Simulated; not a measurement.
in.yaml

```yaml
crystal:
  periodic: [false, false, false]
  atoms:
    - {symbol: Ge, position_ang: [0.000000, 0.000000, 0.000000]}
    - {symbol: F, position_ang: [0.000000, 0.000000, 2.000000]}
basis:
  gaussian: {orbitals: cc-pVDZ}
total_charge: 1
hamiltonian: {xc: {name: revPBE}}
```

```sh
$ dft run in.yaml --threads 1 --pin off --events-out ev --progress --plain --max-ram 2393MiB
```

Log:

```
458 factors; integrals over basis functions are off by at most 8.5e-4 eV
mean field evaluation 1: about -59199.5753 eV, gradient 1.0e2 eV
mean field evaluation 2: about -58906.2481 eV, gradient 2.2e2 eV
mean field evaluation 4: about -59212.6963 eV, gradient 6.2e1 eV
mean field evaluation 8: about -59220.6409 eV, gradient 3.5e-1 eV
mean field evaluation 16: about -59220.6409 eV, gradient 4.6e-6 eV
mean field -59220.64088737 eV, -2176.3184114186 hartree, gradient 4.8e-6 eV, S^2 0.000000; 0 other end points of the search recorded, 0 dependent functions left out
reference -59220.64091556 eV, -2176.3184124546 hartree; 20, 20 occupied and 21, 21 virtual orbitals, 458 factors
Total energy: -59220.64091556 eV, -2176.3184124546 hartree
```

Ran on 1 thread of Intel Xeon Platinum 8259CL, shared host: 0.75 s wall, 0.15 GiB peak host memory.
